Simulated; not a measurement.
How the smallest direct gap on the k points sampled of 4H SiC moves with the method

No measured value is used here.

```
level (code)                    value (eV)
-----------------------------  -----------
LDA                          3.27
PBE                          3.32
r²SCAN                       3.75
B3LYP (VWN-RPA form)         5.02
G0W0@PBE              4.47 ± 0.08
```

Computed values are for a static lattice.  The ± on the G0W0 value is a rough bar, nearly all of it the change at the last step in k mesh (9×9×2 to 12×12×2). Values are at the measured cell. Cutoffs and k meshes differ between the levels: B3LYP was sampled on 9×9×4 points, the other density functionals on 12×12×4, which by itself can shift the smallest direct gap found. The program's density-functional and Hartree–Fock values are scalar-relativistic unless marked +SOC, with PAW data made under PBE.

The program is an electronic-structure code.
